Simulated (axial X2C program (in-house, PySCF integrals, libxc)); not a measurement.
# OC⁻: from the state search to constants

What are the state, bond length, wavenumber and bond energy of OC⁻, and what does spin–orbit coupling change?

Program: an in-house X2C program for linear molecules on PySCF integrals. Level of theory: all-electron X2C, O dyall-av3z, C dyall-av3z. These are calculated values, not measurements.

### 1 The job

Contents of task.json:

```json
{"zs": [8, 6], "q": -1, "bas": ["dyall-av3z", "dyall-av3z"], "levels": ["PBE0", "HF", "B97-3"], "cc": true, "r0": 1.24, "thr": -2.0, "nmax": 90, "npts": 10, "nst": 2, "ntry": 6}
```

Keys: zs atomic numbers; q charge; bas basis sets; levels methods (HF also brings MP2); cc coupled cluster on or off; r0 starting distance in Å; thr threshold in hartree for freezing inner shells (an s shell follows its p shell); nmax most natural virtual spinors; npts points asked for on the curve; nst determinants followed; ntry starts of the search.

Command:

```sh
$ python so2c.py task.json out
```

Spin-free means the one-electron spin-free X2C Hamiltonian; two-component (2c) means X2C with spin–orbit coupling and atomic mean-field two-electron Coulomb and Gaunt terms. Basis: O dyall-av3z contracted to [7s6p3d2f], C dyall-av3z contracted to [8s7p3d2f]; Gaussian nuclei, density fitting. Masses: O 15.995 u, C 12.000 u.

Notation: σ, π±, δ± give the projection m of an orbital's angular momentum (0, ±1, ±2), α and β its spin, Λ and M_S the sums; ω is the projection of a spinor's total angular momentum and Ω the sum. Logs are in hartree.

The results follow Hamiltonian by Hamiltonian and level by level.

### 2 Which state to follow

PBE0 moves the distance from 1.240 Å to 1.149 Å and compares determinants there.

Spin-free determinants:

```
ΔE (eV)             state                         open shells
   0.00  M_S = 1/2, Λ = 1           beyond closed shells: π+α
   0.22  M_S = 1/2, Λ = 0            beyond closed shells: σα
   5.33  M_S = 3/2, Λ = 0  beyond closed shells: σα, π+α, π-α
   5.87  M_S = 3/2, Λ = 1   beyond closed shells: 2 × σα, π+α
   6.03  M_S = 1/2, Λ = 2           beyond closed shells: δ+α
   6.62  M_S = 1/2, Λ = 0  beyond closed shells: σβ, π+α, π-α
```

Two-component determinants:

```
ΔE (eV)    state                                  open shells
   0.00  Ω = 1/2                excess of +ω over −ω: ω = 1/2
   0.00  Ω = 3/2                excess of +ω over −ω: ω = 3/2
   5.89  Ω = 5/2   excess of +ω over −ω: 2 × ω = 1/2, ω = 3/2
   6.03  Ω = 5/2                excess of +ω over −ω: ω = 5/2
   6.63  Ω = 1/2  excess of +ω over −ω: 2 × ω = -1/2, ω = 3/2
```

### 3 PBE0, spin-free

State followed: M_S = 1/2, Λ = 1 (beyond closed shells: π+α). The scan is laid around 1.149 Å, a first estimate of the minimum, and this SCF restarts from the orbitals of the search.

The SCF at the reference distance of 1.149 Å:

```text
spin-free X2C-1e  PBE0
basis functions 112  fitting functions 582  grid points 4342
iter        total energy     max residual
   1       -113.272230643     9.17e-05
   2       -113.272230573     1.18e-04
   3       -113.272230744     2.79e-05
   4       -113.272230747     1.63e-05
   5       -113.272230750     3.16e-06
   6       -113.272230750     9.03e-07
converged
one-electron -200.26997047  Coulomb 78.76850271  exact exchange -3.34776197  xc functional -10.52962079  nuclear repulsion 22.10661978
```

Along the bond, energies from the lowest point:

```
R (Å)  E (eV)  μ (D)  HOMO (eV)  LUMO (eV)  iterations
1.000  1.4664  -5.50       1.88       2.59          13
1.046  0.5903  -5.51       1.89       2.62          13
1.080  0.2233  -5.47       1.90       2.66          13
1.115  0.0420  -5.36       1.92       2.71          13
1.149  0.0000  -5.16       1.94       2.79           6
1.189  0.0803  -4.82       1.98       2.89          13
1.229  0.2592  -4.39       2.02       3.02          13
1.281  0.5839  -3.72       2.07       3.20          14
1.344  1.0632  -2.80       2.11       3.46          15
1.436  1.8379  -1.70       1.95       3.70          14
```

Dipoles are positive if C is the positive end and refer to the centre of mass.

Outer orbitals at the reference distance:

| symmetry | occupied | ε (eV) | atomic character |
| --- | --- | --- | --- |
| σα | yes | -27.20 | 50% O s, 19% C p, 16% C s |
| σβ | yes | -27.07 | 50% O s, 19% C p, 16% C s |
| σα | yes | -11.40 | 62% O p, 14% O s, 12% C s |
| σβ | yes | -11.23 | 62% O p, 14% O s, 12% C s |
| π+α | yes | -8.45 | 65% O p, 26% C p, 5% C d |
| π-α | yes | -8.27 | 64% O p, 26% C p, 5% C d |
| π+β | yes | -8.11 | 65% O p, 26% C p, 5% C d |
| π-β | yes | -8.11 | 65% O p, 26% C p, 5% C d |
| σα | yes | -5.80 | 38% C p, 36% C s, 15% O p |
| σβ | yes | -5.58 | 38% C p, 36% C s, 14% O p |
| π+α | yes | 1.94 | 82% C p, 9% O p, 5% C d |
| π-α | no | 2.79 | 90% C p, 6% O p, 2% C d |
| σα | no | 3.01 | 92% C s, 4% O p |
| σα | no | 3.27 | 96% C p, 3% O p |
| π-β | no | 3.56 | 78% C p, 12% O p, 6% C d |

PBE0 fields in the half plane through the axis: z from -2.4 to 3.3 Å across, distance from the axis 0.15 to 2.25 Å upwards; O lies at z = 0 and C at z = 1.149 Å; the ELF is damped to zero where the density is low.

log10 density (e/bohr³). Ten even steps from '0' (-5.24 ) to '9' (0.65 ):
```
00011122233333333332
00112223333333333332
00122334444444443332
01223445555555544332
11234556666666554433
12344567777676655433
12345678887777765443
12345678988898765543
```

ELF. Ten even steps from ' ' (0.00 ) to '@' (0.98 ):
```
                                        
                        ......          
                      ..::----::..      
          ..::--::::..::==****++::      
        ::==++**++==--==**%%%%%%**::    
      ..--**##%%####**++##@@@@@@%%++..  
      ::++##%%%%%%%%%%==::@@@@@@@@##::  
      ::**%%@@**==++%%  @@--@@@@@@%%--  
```

Re = 1.144 Å, ωe = 1898 cm⁻¹, ωexe = 19.4 cm⁻¹, Be = 1.879 cm⁻¹, De = 8.75 eV, μ = -5.19 D.

### 4 HF, spin-free

Output at 1.149 Å:

```text
spin-free X2C-1e  HF
basis functions 112  fitting functions 582  grid points 4342
iter        total energy     max residual
   1       -112.785895882     5.58e-02
   2       -112.800292931     1.43e-02
   3       -112.802603767     8.89e-03
   4       -112.803447374     4.02e-03
   5       -112.804000776     2.42e-03
   6       -112.804358432     9.95e-04
   7       -112.804433335     4.37e-04
   8       -112.804446070     1.61e-04
   9       -112.804446401     7.48e-05
  10       -112.804446447     2.66e-05
  11       -112.804446454     1.05e-05
  12       -112.804446456     5.21e-06
  13       -112.804446456     3.51e-06
  14       -112.804446457     1.95e-06
converged
one-electron -199.51669141  Coulomb 77.99620549  exact exchange -13.39058032  xc functional 0.00000000  nuclear repulsion 22.10661978
```

No constants are quoted: the solution changes its character somewhere along the scan, so the fit is set aside.

### 5 B97-3, spin-free

The SCF at the reference distance of 1.149 Å:

```text
spin-free X2C-1e  B97-3
basis functions 112  fitting functions 582  grid points 4342
iter        total energy     max residual
   1       -113.365441280     6.01e-03
   2       -113.365823420     1.93e-03
   3       -113.365789977     3.42e-03
   4       -113.365882514     5.74e-04
   5       -113.365885414     3.18e-04
   6       -113.365887101     6.83e-05
   7       -113.365887231     1.16e-05
   8       -113.365887237     6.37e-06
   9       -113.365887238     7.27e-06
converged
one-electron -200.29157572  Coulomb 78.79754942  exact exchange -3.60799750  xc functional -10.37048322  nuclear repulsion 22.10661978
```

Re = 1.144 Å, ωe = 1902 cm⁻¹, ωexe = 17.6 cm⁻¹, Be = 1.88 cm⁻¹, De = 8.72 eV, μ = -5.37 D.

### 6 Correlated methods, spin-free

Correlated methods: 11 electrons correlated (frozen shells, counted by type: O 1 s; C 1 s), 203 virtual spinors in MP2, 90 natural virtuals in coupled cluster.

Output of the correlated part at 1.149 Å:

```text
correlated 11  virtual 203  natural virtual 90  E(MP2) -0.372615466  MP2 remainder -0.012885540
iter   CCSD correlation   residual
   1     -0.347669503   1.45e-01
   2     -0.360183833   6.05e-02
   3     -0.363584211   2.37e-02
   4     -0.363616407   9.50e-03
   5     -0.363738889   5.94e-03
   6     -0.363761773   3.57e-03
   7     -0.363747530   1.18e-03
   8     -0.363763538   5.78e-04
   9     -0.363749419   1.69e-04
  10     -0.363752681   5.88e-05
  11     -0.363750544   2.67e-05
  12     -0.363750866   1.24e-05
  13     -0.363750857   5.36e-06
(T) -0.017481872  T1 0.0367  D1 0.0961  max T2 0.068
```

T1 in the output is the amplitude norm over the root of the electron number; divide by √2 for the Lee–Taylor value.

MP2: No constants are quoted: the reference changes its character somewhere along the scan, so the fit is set aside.

CCSD: No constants are quoted: the reference changes its character somewhere along the scan, so the fit is set aside.

CCSD(T): No constants are quoted: the reference changes its character somewhere along the scan, so the fit is set aside.

### 7 A higher determinant, spin-free

State: M_S = 1/2, Λ = 0 (beyond closed shells: σα).

Output at the reference distance:

```text
spin-free X2C-1e  PBE0
basis functions 112  fitting functions 582  grid points 4342
iter        total energy     max residual
   1       -113.264242077     1.91e-06
   2       -113.264242078     2.38e-06
converged
one-electron -199.74473482  Coulomb 78.20827968  exact exchange -3.33980652  xc functional -10.49460020  nuclear repulsion 22.10661978
```

```
R (Å)  E above the lowest PBE0 point (eV)
1.000                               1.455
1.046                               0.620
1.080                               0.298
1.115                               0.178
1.149                               0.217
1.189                                 n/a
1.229                                 n/a
1.281                                 n/a
1.344                                 n/a
```

No constants are quoted: only 5 points converged.

### 8 The spin-free curves together

Energy (eV) of the followed determinant, spin-free, from each level's lowest point:

```
R (Å)   PBE0  HF (jumps)  MP2 (its reference jumps)  CCSD (its reference jumps)  CCSD(T) (its reference jumps)  B97-3
1.000  1.466       1.038                      1.583                         n/a                            n/a  1.460
1.046  0.590       0.297                      0.652                       0.560                          0.637  0.586
1.080  0.223       0.047                      0.253                       0.190                          0.243  0.221
1.115  0.042       0.000                      0.051                       0.019                          0.046  0.041
1.149  0.000       0.112                      0.000                       0.000                          0.000  0.000
1.189  0.080       0.393                      0.080                       0.116                          0.084  0.082
1.229  0.259       0.787                      0.253                       0.321                          0.258  0.264
1.281  0.584       1.291                      0.568                       0.579                          0.509  0.593
1.344  1.063       1.754                      0.969                         n/a                            n/a  1.074
1.436  1.838       2.568                      1.659                         n/a                            n/a  1.841
```

### 9 PBE0, 2c

State followed: Ω = 1/2 (excess of +ω over −ω: ω = 1/2). The scan is laid around 1.149 Å, a first estimate of the minimum, and this SCF restarts from the orbitals of the search.

The SCF at the reference distance of 1.149 Å:

```text
two-component X2C + atomic mean field  PBE0
basis functions 112  fitting functions 582  grid points 4342
iter        total energy     max residual
   1       -113.266406072     2.69e-05
   2       -113.266406066     4.04e-05
   3       -113.266406082     6.89e-06
   4       -113.266406083     6.11e-06
converged
one-electron -200.25550438  Coulomb 78.76476991  exact exchange -3.34754958  xc functional -10.52894181  nuclear repulsion 22.10661978  atomic mean-field constant -0.00580001
```

Along the bond, energies from the lowest point:

```
R (Å)  E (eV)  μ (D)  HOMO (eV)  LUMO (eV)  iterations
1.000  1.4674  -5.50       1.88       2.59          13
1.046  0.5909  -5.51       1.89       2.62          13
1.080  0.2238  -5.47       1.90       2.66          13
1.115  0.0423  -5.36       1.92       2.71          13
1.149  0.0000  -5.16       1.94       2.79           4
1.189  0.0800  -4.82       1.98       2.90          13
1.229  0.2586  -4.39       2.02       3.02          13
1.281  0.5829  -3.72       2.07       3.21          14
1.344  1.0616  -2.80       2.11       3.47          15
1.436  1.8357  -1.70       1.95       3.70          14
```

Dipoles are positive if C is the positive end and refer to the centre of mass.

Outer spinors at the reference distance:

```tsv
ω	occupied	ε (eV)	atomic character	λ mixture
-1/2	yes	-27.20	50% O s, 19% C p, 16% C s	100% σ
1/2	yes	-27.07	50% O s, 19% C p, 16% C s	100% σ
-1/2	yes	-11.40	62% O p, 14% O s, 12% C s	100% σ
1/2	yes	-11.23	62% O p, 14% O s, 12% C s	100% σ
1/2	yes	-8.45	65% O p, 26% C p, 5% C d	100% π
-3/2	yes	-8.26	64% O p, 26% C p, 5% C d	100% π
-1/2	yes	-8.11	65% O p, 26% C p, 5% C d	100% π
3/2	yes	-8.10	65% O p, 26% C p, 5% C d	100% π
-1/2	yes	-5.80	38% C p, 36% C s, 15% O p	100% σ
1/2	yes	-5.58	38% C p, 36% C s, 14% O p	100% σ
1/2	yes	1.94	82% C p, 9% O p, 5% C d	100% π
-3/2	no	2.79	91% C p, 6% O p, 2% C d	100% π
-1/2	no	3.09	92% C s, 4% O p, 2% C p	100% σ
-1/2	no	3.29	95% C p, 4% O p	100% σ
-1/2	no	3.56	78% C p, 12% O p, 6% C d	100% π
```

PBE0 fields in the half plane through the axis: z from -2.4 to 3.3 Å across, distance from the axis 0.15 to 2.25 Å upwards; O lies at z = 0 and C at z = 1.149 Å; the ELF is damped to zero where the density is low.

log10 density (e/bohr³). Ten even steps from '0' (-5.23 ) to '9' (0.65 ):
```
00011122233333333332
00112223333333333332
00122334444444443332
01223445555555544332
01234556666666554433
12344567777676655433
12345678887777765443
12345678988898765543
```

ELF. Ten even steps from ' ' (0.00 ) to '@' (0.98 ):
```
                                        
                        ......          
                      ..::----::..      
          ..::--::::..::==****++::      
        ::==++**++==--==**%%%%%%**::    
      ..--**##%%####**++##@@@@@@%%++..  
      ::++##%%%%%%%%%%==::@@@@@@@@##::  
      ::**%%@@**==++%%  @@--@@@@@@%%--  
```

Re = 1.144 Å, ωe = 1897 cm⁻¹, ωexe = 19.4 cm⁻¹, Be = 1.878 cm⁻¹, De = 8.75 eV, μ = -5.19 D.

### 10 HF, 2c

Output at 1.149 Å:

```text
two-component X2C + atomic mean field  HF
basis functions 112  fitting functions 582  grid points 4342
iter        total energy     max residual
   1       -112.780113007     5.57e-02
   2       -112.794506477     1.43e-02
   3       -112.796818374     8.90e-03
   4       -112.797662965     4.03e-03
   5       -112.798217471     2.42e-03
   6       -112.798576122     9.96e-04
   7       -112.798651347     4.37e-04
   8       -112.798664140     1.61e-04
   9       -112.798664474     7.47e-05
  10       -112.798664520     2.66e-05
  11       -112.798664528     1.05e-05
  12       -112.798664530     5.20e-06
  13       -112.798664531     3.48e-06
  14       -112.798664532     1.93e-06
converged
one-electron -199.50136437  Coulomb 77.99154517  exact exchange -13.38966511  xc functional 0.00000000  nuclear repulsion 22.10661978  atomic mean-field constant -0.00580001
```

No constants are quoted: the solution changes its character somewhere along the scan, so the fit is set aside.

### 11 B97-3, 2c

The SCF at the reference distance of 1.149 Å:

```text
two-component X2C + atomic mean field  B97-3
basis functions 112  fitting functions 582  grid points 4342
iter        total energy     max residual
   1       -113.359606520     5.95e-03
   2       -113.359987752     1.93e-03
   3       -113.359954295     3.43e-03
   4       -113.360047009     5.73e-04
   5       -113.360049910     3.18e-04
   6       -113.360051577     6.99e-05
   7       -113.360051697     1.62e-05
   8       -113.360051714     1.22e-05
   9       -113.360051709     3.79e-05
  10       -113.360051716     7.02e-06
  11       -113.360051717     4.28e-06
converged
one-electron -200.27724471  Coulomb 78.79395310  exact exchange -3.60776860  xc functional -10.36981129  nuclear repulsion 22.10661978  atomic mean-field constant -0.00580001
```

Re = 1.144 Å, ωe = 1902 cm⁻¹, ωexe = 17.6 cm⁻¹, Be = 1.88 cm⁻¹, De = 8.72 eV, μ = -5.37 D.

### 12 MP2 and beyond, 2c

Correlated methods: 11 electrons correlated (frozen shells, counted by type: O 1 s; C 1 s), 203 virtual spinors in MP2, 90 natural virtuals in coupled cluster.

Output of the correlated part at 1.149 Å:

```text
correlated 11  virtual 203  natural virtual 90  E(MP2) -0.372556469  MP2 remainder -0.012881726
iter   CCSD correlation   residual
   1     -0.347636134   1.45e-01
   2     -0.360144098   6.05e-02
   3     -0.363542666   2.37e-02
   4     -0.363574782   9.51e-03
   5     -0.363697434   5.95e-03
   6     -0.363720418   3.58e-03
   7     -0.363706160   1.18e-03
   8     -0.363722189   5.78e-04
   9     -0.363708056   1.69e-04
  10     -0.363711319   5.88e-05
  11     -0.363709183   2.66e-05
  12     -0.363709505   1.24e-05
  13     -0.363709495   5.36e-06
(T) -0.017475073  T1 0.0367  D1 0.0963  max T2 0.068
```

MP2: No constants are quoted: the reference changes its character somewhere along the scan, so the fit is set aside.

CCSD: No constants are quoted: the reference changes its character somewhere along the scan, so the fit is set aside.

CCSD(T): No constants are quoted: the reference changes its character somewhere along the scan, so the fit is set aside.

### 13 A higher determinant, 2c

State: Ω = 3/2 (excess of +ω over −ω: ω = 3/2).

Output at the reference distance:

```text
two-component X2C + atomic mean field  PBE0
basis functions 112  fitting functions 582  grid points 4342
iter        total energy     max residual
   1       -113.266336119     2.46e-05
   2       -113.266336112     3.83e-05
   3       -113.266336129     6.75e-06
   4       -113.266336129     3.14e-06
converged
one-electron -200.24969538  Coulomb 78.75864998  exact exchange -3.34747203  xc functional -10.52863847  nuclear repulsion 22.10661978  atomic mean-field constant -0.00580001
```

```
R (Å)  E above the lowest PBE0 point (eV)
1.000                               1.468
1.046                               0.591
1.080                               0.225
1.115                               0.044
1.149                               0.002
1.189                               0.083
1.229                               0.262
1.281                               0.588
1.344                               1.068
```

Re = 1.144 Å, ωe = 1900 cm⁻¹, ωexe = 19.4 cm⁻¹, Be = 1.879 cm⁻¹, μ = -5.20 D. Te = 0.00 eV.

### 14 The 2c curves together

Energy (eV) of the followed determinant, 2c, from each level's lowest point:

```
R (Å)   PBE0  HF (jumps)  MP2 (its reference jumps)  CCSD (its reference jumps)  CCSD(T) (its reference jumps)  B97-3
1.000  1.467       1.039                      1.584                         n/a                            n/a  1.461
1.046  0.591       0.297                      0.653                       0.560                          0.637  0.586
1.080  0.224       0.047                      0.254                       0.191                          0.243  0.221
1.115  0.042       0.000                      0.051                       0.019                          0.046  0.041
1.149  0.000       0.111                      0.000                       0.000                          0.000  0.000
1.189  0.080       0.393                      0.080                       0.116                          0.084  0.082
1.229  0.259       0.787                      0.252                       0.320                          0.257  0.263
1.281  0.583       1.289                      0.568                       0.579                          0.510  0.592
1.344  1.062       1.752                      0.968                         n/a                            n/a  1.072
1.436  1.836       2.565                      1.661                         n/a                            n/a  1.838
```

Time for the job: 2.6 min (1 thread of Arm Neoverse N1, shared host).

### 15 Results

Lowest determinant that the search found at its distance, spin-free: M_S = 1/2, Λ = 1 (beyond closed shells: π+α).

Lowest determinant that the search found at its distance, 2c: Ω = 1/2 (excess of +ω over −ω: ω = 1/2).

| Hamiltonian | level | Re (Å) | ωe (cm⁻¹) | De (eV) |
| --- | --- | --- | --- | --- |
| spin-free | PBE0 | 1.144 | 1898 | 8.75 |
| spin-free | B97-3 | 1.144 | 1902 | 8.72 |
| 2c | PBE0 | 1.144 | 1897 | 8.75 |
| 2c | B97-3 | 1.144 | 1902 | 8.72 |

No constants: spin-free HF (the solution changes its character somewhere along the scan, so the fit is set aside); spin-free MP2 (the reference changes its character somewhere along the scan, so the fit is set aside); spin-free CCSD (the reference changes its character somewhere along the scan, so the fit is set aside); spin-free CCSD(T) (the reference changes its character somewhere along the scan, so the fit is set aside); 2c HF (the solution changes its character somewhere along the scan, so the fit is set aside); 2c MP2 (the reference changes its character somewhere along the scan, so the fit is set aside); 2c CCSD (the reference changes its character somewhere along the scan, so the fit is set aside); 2c CCSD(T) (the reference changes its character somewhere along the scan, so the fit is set aside).

Time per point (s) on 1 thread of Arm Neoverse N1, shared host (2c runs); the times are rough: PBE0 0.35, B97-3 0.62.

**Reading.** At PBE0, going from spin-free to two-component changes Re by 0 mÅ, ωe by 0.0 %; the spin-free picture holds up (part of it comes from the scalar share of the two-electron terms). De moves by 0.00 eV; both De rest on single-determinant atoms, which can miss part of an open shell's spin–orbit lowering. The highest occupied level is positive at the mean-field levels quoted, so the basis may hold the extra electron and these numbers are no safe properties of the anion.

De refers to O + C-; at B97-3, spin-free, to O- + C; at B97-3, two-component, to O- + C, each in the lowest determinant found, which need not be this curve's own limit. The state is a single determinant with fixed occupations, the lowest that a limited PBE0 search found. Dissociation energies refer to the lowest single-determinant-based atoms at the same level and basis. Density functionals use the spin component along the axis (collinear).

Time and hardware: 13 timed runs behind this (inputs of 2 atoms) took 1.6 to 43 s of wall time each (median 3.6 s), on one thread of Arm Neoverse N1. The machines were shared with other jobs.
